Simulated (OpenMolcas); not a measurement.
**quartet PO, step by step**

Aim: a series of 9 runs (ROHF/cc-pVTZ, CASSCF(11,8)/cc-pVTZ, CASPT2(11,8)/cc-pVTZ, CASPT2[IPEA 0](11,8)/cc-pVTZ, SC-NEVPT2(11,8)/cc-pVTZ, PC-NEVPT2(11,8)/cc-pVTZ, MC-PDFT[tPBE](11,8)/cc-pVTZ, MC-PDFT[ftPBE](11,8)/cc-pVTZ, and more) of quartet PO. 

The calculation is run with OpenMolcas 26.06.

### Step 1. Starting point

The species is PO (2 atoms), meant as a quartet with charge 0. SMILES of the parent species: `O=[P]`. The shape is that of a PBE0-D4/def2-TZVP optimisation. That shape belongs to the parent species and isn't relaxed for this state.

Bond lengths: O1–P2 1.474 Å.

### Step 2. A single-point energy at ROHF/cc-pVTZ (run 1)

The input, step1.inp:

```
>>> EXPORT MOLCAS_PRINT=2

&GATEWAY
 BASLIB=$CurrDir
 COORD
 2
 angstrom
 O        0.000000       0.000000      -0.009450
 P        0.000000       0.000000       1.464540
 BASIS=cc-pVTZ
 GROUP=NoSym

&SEWARD

&SCF
 UHF
 SPIN=4
 PRORBITALS=1 1

&RASSCF
 FILEORB=$Project.UnaOrb
 SPIN=4
 NACTEL=3 0 0
 INACTIVE=10
 RAS2=3
 OUTORBITALS=Canonical
 ORBLISTING=Nothing
```

The basis set cc-pVTZ is read from a file made from the Basis Set Exchange's data (not shown).

Run with:

```
$ export MOLCAS_MEM=1860
$ pymolcas step1.inp > step1.log
```

The log of the run:

```text
--- Start Module: gateway ---
[...]
--- Stop Module: gateway /rc=_RC_ALL_IS_WELL_ ---
[...]
      Basis functions           64
[...]
--- Start Module: scf ---
[...]
       Convergence after  19 Iterations
[...]
::    Total SCF energy                               -415.4934588803
[...]
      Total spin, S                                     1.5099869625
[...]
--- Stop Module: scf /rc=_RC_ALL_IS_WELL_ ---
[...]
--- Start Module: rasscf ---
[...]
      Number of active orbitals                  3
[...]
      Spin quantum number                      1.5
[...]
      Active orbitals                            3
[...]
      Number of CSFs                             1
[...]
      Number of root(s) required                 1
[...]
      Convergence after 15 iterations
[...]
      printout of CI-coefficients larger than  0.05 for root  1
      energy=    -415.481379
      conf/sym  111     Coeff  Weight
             1  uuu   1.00000 1.00000
      Natural orbitals and occupation numbers for root  1
      sym 1:   1.000000   1.000000   1.000000
      ************************************************************************************************************************
      *                                                    Final results                                                     *
[...]
::    RASSCF root number  1 Total energy:   -415.48137949
[...]
      Total electronic charge=   23.000000
      Total            charge=   -0.000000
[...]
      Dipole Moment (debye):
      Origin of the operator (angstrom)=    0.0000    0.0000    0.9626
                   X=  2.1375E-08               Y=  5.4728E-09               Z=  2.8712E+00           Total=  2.8712E+00
      Quadrupole Moment (debye*angstrom):
[...]
--- Stop Module: rasscf /rc=_RC_ALL_IS_WELL_ ---
[...]
```

It took 8.4 s on 1 thread of AMD EPYC 7R43 (Zen 3), shared host; peak memory 0.4 GiB.

### Step 3. A single-point energy at CASSCF(11,8)/cc-pVTZ (run 2)

The input, step2.inp:

```
* OP CASSCF
>>> EXPORT MOLCAS_PRINT=2
&GATEWAY
BasLib=$CurrDir
Coord
2
angstrom
O        0.000000       0.000000      -0.009450
P        0.000000       0.000000       1.464540
Basis=cc-pVTZ
Group=NoSym
&SEWARD
&RASSCF
FileOrb=$CurrDir/step1.RasOrb
Spin=4
Nactel=11 0 0
Inactive=6
Ras2=8
OrbListing=Nothing
OrbAppear=Compact
```

The basis set cc-pVTZ is read from a file made from the Basis Set Exchange's data (not shown).

Run with:

```
$ export MOLCAS_MEM=1860
$ pymolcas step2.inp > step2.log
```

The log of the run:

```text
--- Start Module: gateway ---
[...]
--- Stop Module: gateway /rc=_RC_ALL_IS_WELL_ ---
--- Start Module: seward ---
[...]
      Basis functions           64
--- Stop Module: seward /rc=_RC_ALL_IS_WELL_ ---
[...]
--- Start Module: rasscf ---
[...]
      Number of active orbitals                  8
[...]
      Spin quantum number                      1.5
[...]
      Active orbitals                            8
[...]
      Number of CSFs                           504
[...]
      Number of root(s) required                 1
[...]
 ###    WARNING: Large orbital rotation.                                     ###
 ###############################################################################
      Molecular orbital  14 of symmetry 1 MO space 2  weight is    0.476392
[...]
      Convergence after 11 iterations
[...]
      printout of CI-coefficients larger than  0.05 for root  1
      energy=    -415.526958
      conf/sym  11111111     Coeff  Weight
             1  2222uuu0   0.97923 0.95889
            43  2u22duuu   0.07832 0.00613
           111  22uuu220   0.05246 0.00275
           133  2u2u22u0  -0.08945 0.00800
           182  2uu22u20   0.08945 0.00800
      Natural orbitals and occupation numbers for root  1
      sym 1:   1.996798   1.964107   1.984030   1.984030   1.015677   1.015307   1.015307   0.024744
      ************************************************************************************************************************
      *                                                    Final results                                                     *
[...]
::    RASSCF root number  1 Total energy:   -415.52695763
[...]
      Total electronic charge=   23.000000
      Total            charge=   -0.000000
[...]
      Dipole Moment (debye):
      Origin of the operator (angstrom)=    0.0000    0.0000    0.9626
                   X=  1.1948E-10               Y=  8.8927E-11               Z=  1.9480E+00           Total=  1.9480E+00
      Quadrupole Moment (debye*angstrom):
[...]
--- Stop Module: rasscf /rc=_RC_ALL_IS_WELL_ ---
[...]
```

It took 5.4 s on 1 thread of AMD EPYC 7R43 (Zen 3), shared host; peak memory 0.4 GiB.

Runs 3 to 7 aren't shown in full; the table further down has their settings and results.

### Step 4. A single-point energy at MC-PDFT[ftPBE](11,8)/cc-pVTZ (run 8)

The input, step8.input:

```
* OP MC-PDFT

&gateway
 baslib = $CurrDir
 coord
 2
 angstrom
 O        0.000000       0.000000      -0.009450
 P        0.000000       0.000000       1.464540
 basis = cc-pVTZ
 group = NoSym

&seward

&rasscf
 fileorb = $CurrDir/step2.RasOrb
 spin = 4
 nactel = 11 0 0
 inactive = 6
 ras2 = 8
 orblisting = Nothing
 orbappear = Compact

&mcpdft
 ksdft = FT:PBE
```

The basis set cc-pVTZ is read from a file made from the Basis Set Exchange's data (not shown).

Run with:

```
$ export MOLCAS_MEM=1860
$ pymolcas step8.input > step8.log
```

The log of the run:

```text
--- Start Module: gateway ---
[...]
--- Stop Module: gateway /rc=_RC_ALL_IS_WELL_ ---
[...]
      Basis functions           64
[...]
--- Start Module: rasscf ---
[...]
      Number of active orbitals                  8
[...]
      Spin quantum number                      1.5
[...]
      Active orbitals                            8
[...]
      Number of CSFs                           504
[...]
      Number of root(s) required                 1
[...]
      Convergence after  6 iterations
[...]
      printout of CI-coefficients larger than  0.05 for root  1
      energy=    -415.526958
      conf/sym  11111111     Coeff  Weight
             1  2222uuu0  -0.97923 0.95889
            43  2u22duuu  -0.07832 0.00613
           111  22uuu220  -0.05246 0.00275
           133  2u2u22u0   0.08945 0.00800
           182  2uu22u20  -0.08945 0.00800
      Natural orbitals and occupation numbers for root  1
      sym 1:   1.996797   1.964107   1.984030   1.984030   1.015677   1.015306   1.015306   0.024745
      ************************************************************************************************************************
      *                                                    Final results                                                     *
[...]
::    RASSCF root number  1 Total energy:   -415.52695763
[...]
      Total electronic charge=   23.000000
      Total            charge=   -0.000000
[...]
      Dipole Moment (debye):
      Origin of the operator (angstrom)=    0.0000    0.0000    0.9626
                   X=  1.2918E-09               Y= -3.4417E-11               Z=  1.9481E+00           Total=  1.9481E+00
      Quadrupole Moment (debye*angstrom):
[...]
--- Stop Module: rasscf /rc=_RC_ALL_IS_WELL_ ---
[...]
--- Start Module: mcpdft ---
[...]
 ###    WARNING: Deprecation warning: KSDF should be replaced                ###
 ###    with FUNC keyword                                                    ###
 ###############################################################################
[...]
::    MCPDFT root number  1 Total energy:   -416.25379859
--- Stop Module: mcpdft /rc=_RC_ALL_IS_WELL_ ---
[...]
```

It took 5.4 s on 1 thread of AMD EPYC 7R43 (Zen 3), shared host; peak memory 0.4 GiB.

### Step 5. A single-point energy at MRCI(11,8)/cc-pVTZ (run 9)

The input, step9.input:

```
&gateway
baslib=$CurrDir
coord
2
angstrom
O        0.000000       0.000000      -0.009450
P        0.000000       0.000000       1.464540
basis=cc-pVTZ
group=NoSym
&seward
&rasscf
fileorb=$CurrDir/step2.RasOrb
spin=4
nactel=11 0 0
inactive=6
ras2=8
orblisting=Nothing
orbappear=Compact
&motra
lumorb
frozen=6
&guga
electrons=11
spin=4
inactive=0
active=8
ciall=1
&mrci
sdci
```

The basis set cc-pVTZ is read from a file made from the Basis Set Exchange's data (not shown).

Run with:

```
$ export MOLCAS_MEM=1860
$ pymolcas step9.input > step9.log
```

The log of the run:

```text
--- Start Module: gateway ---

                                              &GATEWAY

                       available to each process: 1.9 GB of memory, 1 thread

 Basis Set     1 Label: O.CC-PVTZ
 Basis set is read from library:.
 basistype.tbl is not found

 Basis Set     2 Label: P.CC-PVTZ
 Basis set is read from library:.
 basistype.tbl is not found

++    Symmetry information:
      ---------------------

                    Character Table for C1

                             E
                    a        1  x, y, xy, Rz, z, xz, Ry, yz, Rx, I
--

++    Basis set information:
      ----------------------

      Basis set label: O.CC-PVTZ.........

[... 168 lines left out ...]
      Convergence after  6 iterations
[... 11 lines left out ...]
      energy=    -415.526958
[... 11 lines left out ...]
      *                                                    Final results                                                     *
[... 16 lines left out ...]
      Final state energy(ies):
[... 32 lines left out ...]
      Dipole Moment (debye):
[... 39 lines left out ...]
      *** WARNING: Default frozen orbitals is overwritten by user input.
[... 645 lines left out ...]
      ENERGY CONVERGENCE THRESHOLD  1.00E-08
[... 683 lines left out ...]
         LOWEST REFERENCE CI ROOTS:
                      ROOT      1              2              3
                    ENERGY  -415.52695763  -415.50635437  -415.50635437
 CSF NR    1 CASE 01113333    -0.000847       0.000000       0.000000
           2      01131333    -0.000000       0.000000       0.000034
[... 501 lines of this table left out ...]
         504      33331110     0.979232      -0.000000      -0.000000

 ROOT NR  1 IS USED AS START VECTOR.

 ------------------------------------------------------------
    MR SDCI CALCULATION.
 ------------------------------------------------------------

          CONVERGENCE STATISTICS:
 ITER NVEC     ENERGIES    LOWERING RESIDUAL SEL.WGT CPU(S) CPU TOT
    1    1   -415.52695763          1.22E+00  1.000     8.7     8.7
    2    2   -415.80039228-2.73E-01 2.91E-01  0.924    45.4    54.1
    3    3   -415.81632595-1.59E-02 1.07E-01  0.918    46.5   100.6
    4    4   -415.81868484-2.36E-03 4.44E-02  0.913    44.1   144.7
    5    5   -415.81914891-4.64E-04 2.45E-02  0.911    41.0   185.7
```

It took 3.7 min on 1 thread of AMD EPYC 7R43 (Zen 3), shared host.

The run was cut off at its time limit.

### Step 6. Overview of the runs

```tsv
run	level	active rule	inactive	energy (Eh)	dipole moment (D) of the reference	wall time
1	ROHF/cc-pVTZ	–	–	-415.481379	2.87	8.4 s
2	CASSCF(11,8)/cc-pVTZ	full valence	6	-415.526958	1.95	5.4 s
3	CASPT2(11,8)/cc-pVTZ	full valence	6	-415.819622	1.95	6 s
4	CASPT2[IPEA 0](11,8)/cc-pVTZ	full valence	6	-415.829219	1.95	6 s
5	SC-NEVPT2(11,8)/cc-pVTZ	full valence	6	-415.790859	1.95	6.3 s
6	PC-NEVPT2(11,8)/cc-pVTZ	full valence	6	-415.798962	1.95	6.9 s
7	MC-PDFT[tPBE](11,8)/cc-pVTZ	full valence	6	-416.157684	1.95	5.4 s
8	MC-PDFT[ftPBE](11,8)/cc-pVTZ	full valence	6	-416.253799	1.95	5.4 s
9	MRCI(11,8)/cc-pVTZ	full valence	6	timeout	–	3.7 min
```

### Step 7. Outcome

| quantity | value |
| --- | --- |
| run 8, MC-PDFT[ftPBE](11,8)/cc-pVTZ: total energy | -416.25380 Eh |
| run 8, MC-PDFT[ftPBE](11,8)/cc-pVTZ: dipole moment (CASSCF density) | 1.95 D |

In words: Below the ROHF energy at the same shape and in the same basis (cc-pVTZ): CASSCF(11,8) -45.6 mEh; CASPT2(11,8) -338.2 mEh; CASPT2[IPEA 0](11,8) -347.8 mEh; SC-NEVPT2(11,8) -309.5 mEh; PC-NEVPT2(11,8) -317.6 mEh. Active-space methods hold only the correlation inside their space unless a perturbation or CI step follows. All runs together took 4.6 min, the longest 3.7 min. 1 of the 9 runs did not end normally.
